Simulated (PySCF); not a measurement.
Static polarisabilities and like-pair C6 coefficients by linear response at CAM-B3LYP/def2-SVPD (PySCF, frozen core in the response, non-relativistic, gas phase), PBE0-D3(BJ)/def2-SVP geometries, one conformer each; atomic units unless stated.

```tsv
label	species	α	C6
P	`FC1=CC=CC=C1`	67.3	1772
Q	`C=CC1=CN=CS1`	85.8	2592
R	`C#CC(=O)c1ccccc1`	106.0	3986
S	`C1C=C[C@H](CCl)[SiH2]1`	95.1	3577
T	`C#Cc1ccc(C=O)cc1`	114.0	4260
U	`C=C[SiH2]N`	61.0	1379
```

Estimate the unlike-pair coefficients by the rule C6(AB) = 2·C6(AA)·C6(BB) / [C6(AA)·αB/αA + C6(BB)·αA/αB], and compare with the geometric mean, for PQ, PT, PU, QS, QT, QU, RU and TU.

```csv
pair,combination rule,geometric mean,ratio
PQ,2140,2143,0.999
PT,2737,2747,0.996
PU,1563,1563,1.000
QS,3040,3045,0.998
QT,3321,3323,0.999
QU,1890,1891,1.000
RU,2344,2345,1.000
TU,2419,2424,0.998
```

The rule is exact for one-pole polarisabilities and never exceeds the geometric mean; the two meet where both partners have the same effective excitation energy. These unlike-pair values are estimates, not computed integrals.

Timing: 6 timed runs behind this (TDDFT CAM-B3LYP/def2-SVPD; inputs of 11 to 16 atoms) took 11 s to 3.6 min of wall time each (median 86 s), on one thread of Arm Neoverse V1 or Intel Xeon Platinum 8259CL (where recorded). Some hosts were shared with other jobs, which can slow a run.
